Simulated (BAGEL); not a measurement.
# One shape, several levels: doublet C2H4FNO+

Aim: a comparison of 3 runs (UHF/STO-3G, UHF/3-21G, ROHF/6-31G*) of doublet C2H4FNO+. 

The calculation is run with BAGEL 1.2.2.

### Step 1. The system as given

C2H4FNO+: 9 atoms, total charge +1, spin state doublet. As SMILES of the parent species, `NC1(F)CO1`. The coordinates come from a PBE0-D4/def2-TZVP relaxation. This is one conformer, not always the lowest. That shape belongs to the parent species and isn't relaxed for this state.

Bond lengths: N1–C2 1.403 Å, C2–F3 1.355 Å, C2–C4 1.459 Å, C2–O5 1.368 Å, C4–O5 1.451 Å, N1–H6 1.010 Å, N1–H7 1.009 Å, C4–H8 1.087 Å, C4–H9 1.086 Å. Some angles: N1–C2–F3 109.3°, N1–C2–C4 129.1°, N1–C2–O5 116.5°, F3–C2–C4 116.3°, F3–C2–O5 115.5°, C4–C2–O5 61.7°, C2–C4–O5 56.1°, C2–O5–C4 62.3°, C2–N1–H6 112.2°, C2–N1–H7 111.3°.

### Step 2. A single-point energy at UHF/STO-3G (density fitting with qzvpp-jkfit) (run 1)

hf.json reads:

```json
{ "bagel" : [

{
  "title" : "molecule",
  "basis" : "sto-3g",
  "df_basis" : "qzvpp-jkfit",
  "angstrom" : true,
  "geometry" : [
    { "atom" : "N", "xyz" : [      -0.275500,       1.234500,       0.644100 ] },
    { "atom" : "C", "xyz" : [       0.424000,       0.227000,      -0.036500 ] },
    { "atom" : "F", "xyz" : [       1.739500,       0.303100,       0.279000 ] },
    { "atom" : "C", "xyz" : [      -0.054500,      -1.069100,      -0.506300 ] },
    { "atom" : "O", "xyz" : [       0.144700,       0.081800,      -1.367600 ] },
    { "atom" : "H", "xyz" : [      -0.209800,       1.133000,       1.647300 ] },
    { "atom" : "H", "xyz" : [      -1.240500,       1.274000,       0.351000 ] },
    { "atom" : "H", "xyz" : [      -1.093500,      -1.353900,      -0.363500 ] },
    { "atom" : "H", "xyz" : [       0.653900,      -1.876800,      -0.664800 ] }
  ]
},

{
  "title" : "uhf",
  "charge" : 1,
  "nopen" : 1
},

{
  "title" : "print",
  "file" : "orbitals.molden",
  "orbitals" : true
}

]}
```

The run is started by

```console
$ BAGEL_NUM_THREADS=1 BAGEL hf.json > hf.out
```

Standard output:

```text
* using 1 threads per process

  ===============================================================
  ===============================================================

  *** Geometry ***

  { "atom" : "N", "xyz" : [     -0.520620,      2.332867,      1.217173 ] },
  { "atom" : "C", "xyz" : [      0.801244,      0.428968,     -0.068975 ] },
  { "atom" : "F", "xyz" : [      3.287179,      0.572776,      0.527234 ] },
  { "atom" : "C", "xyz" : [     -0.102990,     -2.020306,     -0.956768 ] },
  { "atom" : "O", "xyz" : [      0.273443,      0.154580,     -2.584389 ] },
  { "atom" : "H", "xyz" : [     -0.396465,      2.141060,      3.112946 ] },
  { "atom" : "H", "xyz" : [     -2.344205,      2.407511,      0.663294 ] },
  { "atom" : "H", "xyz" : [     -2.066416,     -2.558500,     -0.686915 ] },
  { "atom" : "H", "xyz" : [      1.235692,     -3.546638,     -1.256290 ] },

  Number of auxiliary basis functions:      453

  Since a DF basis is specified, we compute 2- and 3-index integrals:
    o Being stored without compression. Storage requirement is 0.003 GB

  Number of basis functions:       29
  Number of electrons      :       40

    * METHOD: MOLECULE                             0.15

  *** Open-shell HF ***

  === Nuclear Repulsion ===
   189.1234960813

      * DIIS with orbital gradients will be used.

  === UHF iteration (sto-3g) ===
      0       -302.18819525          0.05811974           0.03
      1       -302.37500797          0.02590975           0.03
      2       -302.40817712          0.01145939           0.03
      3       -302.41687168          0.00297010           0.03
      4       -302.42076885          0.00246105           0.03
      5       -302.42431617          0.00199725           0.03
[... 16 lines of this table left out ...]
     22       -302.42912986          0.00000002           0.03
     23       -302.42912986          0.00000001           0.03
    * SCF iteration converged.

    * S^2 (UHF) is 0.7722

    * Permanent dipole moment:
           (    1.734204,    -0.490861,    -1.584826) a.u.

    * METHOD: UHF                                  0.74

    * METHOD: PRINT                                0.00

  ===============================================================
```

Wall time 1 s (1 thread of Arm Neoverse V1, shared host).

### Step 3. A single-point energy at UHF/3-21G (density fitting with qzvpp-jkfit) (run 2)

calc.json reads:

```json
{ "bagel" : [

{
  "title" : "molecule",
  "basis" : "3-21g",
  "df_basis" : "qzvpp-jkfit",
  "angstrom" : "true",
  "geometry" : [
    { "atom" : "N", "xyz" : [   -0.275500,    1.234500,    0.644100 ] },
    { "atom" : "C", "xyz" : [    0.424000,    0.227000,   -0.036500 ] },
    { "atom" : "F", "xyz" : [    1.739500,    0.303100,    0.279000 ] },
    { "atom" : "C", "xyz" : [   -0.054500,   -1.069100,   -0.506300 ] },
    { "atom" : "O", "xyz" : [    0.144700,    0.081800,   -1.367600 ] },
    { "atom" : "H", "xyz" : [   -0.209800,    1.133000,    1.647300 ] },
    { "atom" : "H", "xyz" : [   -1.240500,    1.274000,    0.351000 ] },
    { "atom" : "H", "xyz" : [   -1.093500,   -1.353900,   -0.363500 ] },
    { "atom" : "H", "xyz" : [    0.653900,   -1.876800,   -0.664800 ] }
  ]
},
{
  "title" : "uhf",
  "charge" : 1,
  "nopen" : 1
},
{
  "title" : "print",
  "file" : "orbitals.molden",
  "orbitals" : "true"
}

]}
```

The run is started by

```console
$ BAGEL_NUM_THREADS=1 BAGEL calc.json > calc.out
```

Standard output:

```text
* using 1 threads per process

  ===============================================================
  ===============================================================

  *** Geometry ***

  { "atom" : "N", "xyz" : [     -0.520620,      2.332867,      1.217173 ] },
  { "atom" : "C", "xyz" : [      0.801244,      0.428968,     -0.068975 ] },
  { "atom" : "F", "xyz" : [      3.287179,      0.572776,      0.527234 ] },
  { "atom" : "C", "xyz" : [     -0.102990,     -2.020306,     -0.956768 ] },
  { "atom" : "O", "xyz" : [      0.273443,      0.154580,     -2.584389 ] },
  { "atom" : "H", "xyz" : [     -0.396465,      2.141060,      3.112946 ] },
  { "atom" : "H", "xyz" : [     -2.344205,      2.407511,      0.663294 ] },
  { "atom" : "H", "xyz" : [     -2.066416,     -2.558500,     -0.686915 ] },
  { "atom" : "H", "xyz" : [      1.235692,     -3.546638,     -1.256290 ] },

  Number of auxiliary basis functions:      453

  Since a DF basis is specified, we compute 2- and 3-index integrals:
    o Being stored without compression. Storage requirement is 0.010 GB

  Number of basis functions:       53
  Number of electrons      :       40

    * METHOD: MOLECULE                             0.15

  *** Open-shell HF ***

  === Nuclear Repulsion ===
   189.1234960813

      * DIIS with orbital gradients will be used.

  === UHF iteration (3-21g) ===
      0       -304.47688744          0.05681278           0.06
      1       -304.62325670          0.03888821           0.06
      2       -304.66899066          0.02482824           0.06
      3       -304.69921137          0.00304865           0.06
      4       -304.70389588          0.00274809           0.06
      5       -304.70697717          0.00207753           0.06
[... 17 lines of this table left out ...]
     23       -304.71268959          0.00000001           0.06
     24       -304.71268959          0.00000001           0.06
    * SCF iteration converged.

    * S^2 (UHF) is 0.7685

    * Permanent dipole moment:
           (    2.088540,    -0.170569,    -1.860556) a.u.

    * METHOD: UHF                                  1.58

    * METHOD: PRINT                                0.01

  ===============================================================
```

Run time: 1.9 s. Hardware: 1 thread of Arm Neoverse V1, shared host.

### Step 4. The energy at ROHF/6-31G(d) (density fitting with qzvpp-jkfit, spherical functions) (run 3)

hf.json reads:

```json
{ "bagel": [

{
  "title": "molecule",
  "basis": "6-31gs.json",
  "df_basis": "qzvpp-jkfit",
  "angstrom": "true",
  "geometry": [
    { "atom": "N", "xyz": [   -0.275500,    1.234500,    0.644100 ] },
    { "atom": "C", "xyz": [    0.424000,    0.227000,   -0.036500 ] },
    { "atom": "F", "xyz": [    1.739500,    0.303100,    0.279000 ] },
    { "atom": "C", "xyz": [   -0.054500,   -1.069100,   -0.506300 ] },
    { "atom": "O", "xyz": [    0.144700,    0.081800,   -1.367600 ] },
    { "atom": "H", "xyz": [   -0.209800,    1.133000,    1.647300 ] },
    { "atom": "H", "xyz": [   -1.240500,    1.274000,    0.351000 ] },
    { "atom": "H", "xyz": [   -1.093500,   -1.353900,   -0.363500 ] },
    { "atom": "H", "xyz": [    0.653900,   -1.876800,   -0.664800 ] }
  ]
},
{
  "title": "rohf",
  "charge": 1,
  "nopen": 1
},
{
  "title": "print",
  "file": "orbitals.molden",
  "orbitals": "true"
}

]}
```

The basis set 6-31G* is read from a file made from the Basis Set Exchange's data (not shown).

The run is started by

```console
$ BAGEL_NUM_THREADS=1 BAGEL hf.json > hf.out
```

Standard output:

```text
* using 1 threads per process

  ===============================================================
  ===============================================================

  *** Geometry ***

  { "atom" : "N", "xyz" : [     -0.520620,      2.332867,      1.217173 ] },
  { "atom" : "C", "xyz" : [      0.801244,      0.428968,     -0.068975 ] },
  { "atom" : "F", "xyz" : [      3.287179,      0.572776,      0.527234 ] },
  { "atom" : "C", "xyz" : [     -0.102990,     -2.020306,     -0.956768 ] },
  { "atom" : "O", "xyz" : [      0.273443,      0.154580,     -2.584389 ] },
  { "atom" : "H", "xyz" : [     -0.396465,      2.141060,      3.112946 ] },
  { "atom" : "H", "xyz" : [     -2.344205,      2.407511,      0.663294 ] },
  { "atom" : "H", "xyz" : [     -2.066416,     -2.558500,     -0.686915 ] },
  { "atom" : "H", "xyz" : [      1.235692,     -3.546638,     -1.256290 ] },

  Number of auxiliary basis functions:      453

  Since a DF basis is specified, we compute 2- and 3-index integrals:
    o Being stored without compression. Storage requirement is 0.022 GB

  Number of basis functions:       78
  Number of electrons      :       40

    * METHOD: MOLECULE                             0.21

  *** Open-shell HF ***

  === Nuclear Repulsion ===
   189.1234960813

      * DIIS with orbital gradients will be used.

  === ROHF iteration (6-31gs.json) ===
      0       -306.13490593          0.04887087           0.10
      1       -306.28312650          0.03613215           0.10
      2       -306.33724198          0.02516604           0.09
      3       -306.39318394          0.00220667           0.09
      4       -306.39611472          0.00181926           0.09
      5       -306.39845993          0.00178821           0.09
[... 27 lines of this table left out ...]
     33       -306.41330321          0.00000001           0.10
     34       -306.41330320          0.00000001           0.10
    * SCF iteration converged.

    * S^2 (ROHF) is 0.7500

    * Permanent dipole moment:
           (    1.977692,    -0.320792,    -1.762033) a.u.

    * METHOD: ROHF                                 3.42

    * METHOD: PRINT                                0.02

  ===============================================================
```

Wall time 3.9 s (1 thread of Arm Neoverse V1, shared host); peak memory 0.1 GiB.

### Step 5. Overview of the runs

```
run                                                                level  energy (Eh)   ⟨S²⟩  wall time
  1                        UHF/STO-3G (density fitting with qzvpp-jkfit)  -302.429130  0.772        1 s
  2                         UHF/3-21G (density fitting with qzvpp-jkfit)  -304.712690  0.768      1.9 s
  3  ROHF/6-31G* (density fitting with qzvpp-jkfit, spherical functions)  -306.413303  0.750      3.9 s
```

### Step 6. Summary of results

```
           quantity          value
run 3: total energy  -306.41330 Eh
        run 3: ⟨S²⟩          0.750
```

What this shows: In run 1 the basis is minimal, so dipoles, gaps and forces are rough. All runs together took 6.8 s, the longest 3.9 s.
